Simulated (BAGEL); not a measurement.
**C3H6O (cyclopropanol): HF/3-21G (density fitting with cc-pvqz-jkfit)**

What is the energy change on altering one bond length of C3H6O (cyclopropanol) at HF/3-21G (density fitting with cc-pvqz-jkfit)? 

The calculation is run with BAGEL 1.2.2.

4 further runs of the same task are left out: 3 that didn't finish, 1 set aside as unsound or not needed. Runs told in other sessions of the task aren't counted.

## (1) The molecule

The species is C3H6O (10 atoms), meant as a singlet with charge 0. As SMILES, `OC1CC1`. The shape is that of a PBE0-D4/def2-TZVP optimisation. This is one conformer, not always the lowest.

Bond lengths: O1–C2 1.393 Å, C2–C3 1.496 Å, C2–C4 1.484 Å, C3–C4 1.506 Å, O1–H5 0.961 Å, C2–H6 1.088 Å, C3–H7 1.083 Å, C3–H8 1.083 Å, C4–H9 1.082 Å, C4–H10 1.083 Å. Some angles: O1–C2–C3 119.4°, O1–C2–C4 116.1°, C3–C2–C4 60.7°, C2–C3–C4 59.2°, C2–C4–C3 60.0°, O1–C2–H6 114.9°, C3–C2–H6 117.6°, C4–C2–H6 117.5°, C2–O1–H5 108.1°, C2–C3–H7 118.7°.

## (2) The energy at HF/3-21G (density fitting with cc-pvqz-jkfit)

job.json reads:

```json
{ "bagel" : [

{
  "title" : "molecule",
  "basis" : "3-21g",
  "df_basis" : "cc-pvqz-jkfit",
  "angstrom" : true,
  "geometry" : [
    { "atom" : "O", "xyz" : [      -0.629730,       1.024550,      -1.228680 ] },
    { "atom" : "C", "xyz" : [      -0.551460,       0.357980,      -0.008220 ] },
    { "atom" : "C", "xyz" : [       0.184610,      -0.941840,       0.071850 ] },
    { "atom" : "C", "xyz" : [       0.787530,       0.320620,       0.629880 ] },
    { "atom" : "H", "xyz" : [      -1.263000,       0.560590,      -1.782990 ] },
    { "atom" : "H", "xyz" : [      -1.414620,       0.488780,       0.641340 ] },
    { "atom" : "H", "xyz" : [      -0.170770,      -1.699780,       0.759090 ] },
    { "atom" : "H", "xyz" : [       0.608360,      -1.318730,      -0.850920 ] },
    { "atom" : "H", "xyz" : [       0.854450,       0.438620,       1.703810 ] },
    { "atom" : "H", "xyz" : [       1.594630,       0.769200,       0.064850 ] }
  ]
},

{ "title" : "hf" },

{ "title" : "print", "file" : "orbitals.molden", "orbitals" : true }

]}
```

Launch:

```console
BAGEL_NUM_THREADS=1 BAGEL job.json > job.out
```

Log:

```text
* using 1 threads per process

  ===============================================================
  ===============================================================

  *** Geometry ***

  { "atom" : "O", "xyz" : [     -1.190017,      1.936119,     -2.321869 ] },
  { "atom" : "C", "xyz" : [     -1.042108,      0.676484,     -0.015534 ] },
  { "atom" : "C", "xyz" : [      0.348862,     -1.779820,      0.135777 ] },
  { "atom" : "C", "xyz" : [      1.488216,      0.605884,      1.190301 ] },
  { "atom" : "H", "xyz" : [     -2.386724,      1.059362,     -3.369363 ] },
  { "atom" : "H", "xyz" : [     -2.673244,      0.923660,      1.211957 ] },
  { "atom" : "H", "xyz" : [     -0.322709,     -3.212119,      1.434472 ] },
  { "atom" : "H", "xyz" : [      1.149634,     -2.492039,     -1.608006 ] },
  { "atom" : "H", "xyz" : [      1.614676,      0.828872,      3.219734 ] },
  { "atom" : "H", "xyz" : [      3.013414,      1.453577,      0.122549 ] },

  Number of auxiliary basis functions:      730

  Since a DF basis is specified, we compute 2- and 3-index integrals:
    o Being stored without compression. Storage requirement is 0.013 GB

  Number of basis functions:       48
  Number of electrons      :       32

    * METHOD: MOLECULE                             0.50

  *** RHF ***

  === Nuclear Repulsion ===
   124.8954504977

      * DIIS with orbital gradients will be used.

  === RHF iteration (3-21g) ===
      0       -190.72838186          0.02409505           0.05
      1       -190.81373960          0.01028751           0.05
      2       -190.83005595          0.00223193           0.05
      3       -190.83100369          0.00039743           0.05
      4       -190.83104204          0.00009420           0.05
      5       -190.83104535          0.00001374           0.05
      6       -190.83104543          0.00000428           0.05
      7       -190.83104544          0.00000138           0.05
      8       -190.83104544          0.00000023           0.05
      9       -190.83104544          0.00000008           0.05
     10       -190.83104544          0.00000004           0.05
     11       -190.83104544          0.00000001           0.05
    * SCF iteration converged.

    * Permanent dipole moment:
           (    0.383083,     0.627174,    -0.125646) a.u.

    * METHOD: HF                                   0.76

    * METHOD: PRINT                                0.01

  ===============================================================
```

Wall time 1.4 s (1 thread of Arm Neoverse V1, shared host); peak memory 0.092 GiB.

## (3) The distorted shape, same level

hf.json reads:

```json
{ "bagel": [

{
  "title": "molecule",
  "basis": "3-21g",
  "df_basis": "cc-pvqz-jkfit",
  "angstrom": "true",
  "geometry": [
    { "atom": "O", "xyz": [      -0.500239,       1.004927,      -1.326127 ] },
    { "atom": "C", "xyz": [      -0.421969,       0.338357,      -0.105667 ] },
    { "atom": "C", "xyz": [       0.314101,      -0.961463,      -0.025597 ] },
    { "atom": "C", "xyz": [       0.917021,       0.300997,       0.532433 ] },
    { "atom": "H", "xyz": [      -1.133509,       0.540967,      -1.880437 ] },
    { "atom": "H", "xyz": [      -1.414620,       0.488780,       0.641340 ] },
    { "atom": "H", "xyz": [      -0.041279,      -1.719403,       0.661643 ] },
    { "atom": "H", "xyz": [       0.737851,      -1.338353,      -0.948367 ] },
    { "atom": "H", "xyz": [       0.983941,       0.418997,       1.606363 ] },
    { "atom": "H", "xyz": [       1.724121,       0.749577,      -0.032597 ] }
  ]
},

{
  "title": "hf"
},

{
  "title": "print",
  "file": "orbitals.molden",
  "orbitals": "true"
}

]}
```

Launch:

```console
BAGEL_NUM_THREADS=1 BAGEL hf.json > hf.out
```

Log:

```text
* using 1 threads per process

  ===============================================================
  ===============================================================

  *** Geometry ***

  { "atom" : "O", "xyz" : [     -0.945315,      1.899037,     -2.506017 ] },
  { "atom" : "C", "xyz" : [     -0.797406,      0.639402,     -0.199682 ] },
  { "atom" : "C", "xyz" : [      0.593565,     -1.816902,     -0.048371 ] },
  { "atom" : "C", "xyz" : [      1.732919,      0.568802,      1.006153 ] },
  { "atom" : "H", "xyz" : [     -2.142022,      1.022279,     -3.553511 ] },
  { "atom" : "H", "xyz" : [     -2.673244,      0.923660,      1.211957 ] },
  { "atom" : "H", "xyz" : [     -0.078006,     -3.249201,      1.250324 ] },
  { "atom" : "H", "xyz" : [      1.394336,     -2.529121,     -1.792154 ] },
  { "atom" : "H", "xyz" : [      1.859379,      0.791790,      3.035586 ] },
  { "atom" : "H", "xyz" : [      3.258116,      1.416495,     -0.061599 ] },

  Number of auxiliary basis functions:      730

  Since a DF basis is specified, we compute 2- and 3-index integrals:
    o Being stored without compression. Storage requirement is 0.013 GB

  Number of basis functions:       48
  Number of electrons      :       32

    * METHOD: MOLECULE                             0.50

  *** RHF ***

  === Nuclear Repulsion ===
   124.1947971371

      * DIIS with orbital gradients will be used.

  === RHF iteration (3-21g) ===
      0       -190.71068177          0.02427031           0.05
      1       -190.79724193          0.01060610           0.06
      2       -190.81458031          0.00225840           0.05
      3       -190.81560192          0.00042438           0.05
      4       -190.81564770          0.00010734           0.06
      5       -190.81565223          0.00001522           0.06
      6       -190.81565234          0.00000405           0.05
      7       -190.81565235          0.00000136           0.06
      8       -190.81565235          0.00000027           0.06
      9       -190.81565235          0.00000010           0.05
     10       -190.81565235          0.00000004           0.05
     11       -190.81565235          0.00000001           0.06
     12       -190.81565235          0.00000000           0.06
    * SCF iteration converged.

    * Permanent dipole moment:
           (    0.320034,     0.645539,    -0.091094) a.u.

    * METHOD: HF                                   0.84

    * METHOD: PRINT                                0.01

  ===============================================================
```

Run time: 1.5 s. Hardware: 1 thread of Arm Neoverse V1, shared host; peak memory 0.092 GiB.

## (4) Results

Level: HF/3-21G (density fitting with cc-pvqz-jkfit).

```
                                                         quantity          value
                                        first shape: total energy  -190.83105 Eh
                                       first shape: dipole moment         1.90 D
                                         first shape: HOMO energy      -10.84 eV
                                         first shape: LUMO energy        7.15 eV
                                       first shape: HOMO–LUMO gap       17.99 eV
                                    distorted shape: total energy  -190.81565 Eh
                                   distorted shape: dipole moment         1.85 D
                                     distorted shape: HOMO energy      -10.79 eV
                                     distorted shape: LUMO energy        6.67 eV
                                   distorted shape: HOMO–LUMO gap       17.46 eV
energy change with the C2–H6 bond stretched from 1.088 to 1.251 Å       0.419 eV
```

In words: With the C2–H6 bond stretched from 1.088 to 1.251 Å the energy rises by 0.42 eV (40.4 kJ/mol). The first shape isn't relaxed at this level, so the change isn't measured from a minimum.
